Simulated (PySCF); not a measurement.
C5H10.
Atom-mapped SMILES: `[CH3:1][C@@H:2]1[CH2:3][C@@H:4]1[CH3:5]` (hydrogens: H6, H7, H8 on C1; H9 on C2; H10, H11 on C3; H12 on C4; H13, H14, H15 on C5)

The same species was optimised twice, with GFN2-xTB and with PBE0-D3(BJ)/def2-SVP (PySCF), and the same property calculations (PySCF, gas phase) were run on both structures.

```csv
coordinate,GFN2-xTB,PBE0-D3(BJ)/def2-SVP,change
C3–H10 (Å),1.080,1.095,+0.015
C3–H11 (Å),1.079,1.093,+0.014
C5–H14 (Å),1.086,1.100,+0.014
C1–H7 (Å),1.086,1.100,+0.014
C5–H15 (Å),1.089,1.102,+0.013
C1–H8 (Å),1.089,1.102,+0.013
C5–H13 (Å),1.089,1.102,+0.013
C1–H6 (Å),1.089,1.102,+0.013
C4–H12 (Å),1.085,1.096,+0.011
C2–H9 (Å),1.085,1.096,+0.011
C2–C4 (Å),1.503,1.507,+0.004
C1–C2 (Å),1.508,1.506,-0.002
C4–C5 (Å),1.508,1.506,-0.002
C3–C4 (Å),1.501,1.503,+0.002
C2–C3 (Å),1.501,1.503,+0.002
C4–C2–H9 (°),115.7,114.3,-1.4
C2–C4–H12 (°),115.7,114.3,-1.4
C3–C2–H9 (°),116.3,115.0,-1.3
C3–C4–H12 (°),116.3,115.1,-1.2
H6–C1–H7 (°),108.2,107.1,-1.1
H13–C5–H14 (°),108.2,107.2,-1.0
C2–C1–H8 (°),110.6,111.5,+0.9
H7–C1–H8 (°),108.4,107.6,-0.8
```

Rotational constants: A = 7155, B = 4510, C = 3383 MHz (GFN2-xTB) against A = 7139, B = 4443, C = 3341 MHz (PBE0-D3(BJ)/def2-SVP). Point groups within 0.08 Å: Cs and Cs.

On the GFN2-xTB structure: lowest singlet, TDDFT (eV) 7.83 [wB97X-D/def2-SVPD]; lowest triplet, Tamm–Dancoff (eV) 7.73 [wB97X-D/def2-SVPD]; isotropic polarisability (au) 58.6 [wB97X-D/def2-SVPD]; HOMO (eV) -9.52 [wB97X-D/def2-SVPD]; LUMO (eV) 2.53 [wB97X-D/def2-SVPD]; dipole (D) 0.12 [wB97X-D/def2-SVPD]; HOMO (eV) -7.64 [PBE0/pcSseg-1]; LUMO (eV) 1.59 [PBE0/pcSseg-1]; dipole (D) 0.13 [PBE0/pcSseg-1]; GIAO shielding of C1/C5 (mean) (ppm) 171.2 [PBE0/pcSseg-1]; GIAO shielding of C2/C4 (mean) (ppm) 174.1 [PBE0/pcSseg-1]; GIAO shielding of C3 (ppm) 171.9 [PBE0/pcSseg-1].

Q: What do these properties become on the PBE0-D3(BJ)/def2-SVP structure?

A: 
```csv
property,level,on GFN2-xTB,on PBE0-D3(BJ)/def2-SVP,change
"lowest singlet, TDDFT (eV)",wB97X-D/def2-SVPD,7.83,7.79,-0.04
"lowest triplet, Tamm–Dancoff (eV)",wB97X-D/def2-SVPD,7.73,7.67,-0.06
isotropic polarisability (au),wB97X-D/def2-SVPD,58.6,59.7,+1.1
HOMO (eV),wB97X-D/def2-SVPD,-9.52,-9.51,+0.01
LUMO (eV),wB97X-D/def2-SVPD,2.53,2.51,-0.02
dipole (D),wB97X-D/def2-SVPD,0.12,0.11,-0.01
"energy, GFN2-xTB geometry as zero (kcal/mol)",wB97X-D/def2-SVPD,0.0,-0.7,-0.7
HOMO (eV),PBE0/pcSseg-1,-7.64,-7.63,+0.01
LUMO (eV),PBE0/pcSseg-1,1.59,1.53,-0.06
dipole (D),PBE0/pcSseg-1,0.13,0.13,0.00
"energy, GFN2-xTB geometry as zero (kcal/mol)",PBE0/pcSseg-1,0.0,-0.4,-0.4
GIAO shielding of C1/C5 (mean) (ppm),PBE0/pcSseg-1,171.2,169.7,-1.5
GIAO shielding of C2/C4 (mean) (ppm),PBE0/pcSseg-1,174.1,172.6,-1.5
GIAO shielding of C3 (ppm),PBE0/pcSseg-1,171.9,170.5,-1.4
```

The heavy atoms differ by 0.011 Å rms after alignment. Among all bonds C1–H7, C3–H10, C3–H11 and C5–H14 change most and about equally (+0.014 to +0.015 Å). Changes are differences of the printed values. Neither structure is proved a minimum here.

wB97X-D is run here without its empirical dispersion term; that term would change no orbital, density or response property at a fixed geometry.

Wall time of the runs with 15 atoms in the input: PBE0/pcSseg-1 NMR shielding (2 runs), 11 to 12 s each; TDDFT wB97X-D/def2-SVPD (2 runs), 21 to 62 s each; PBE0-D3(BJ)/def2-SVP geometry optimisation, 47 s. They ran on one thread of Intel Xeon Platinum 8488C (where recorded). Each time covers all that its run computed. Some hosts were shared, so the times are rough.
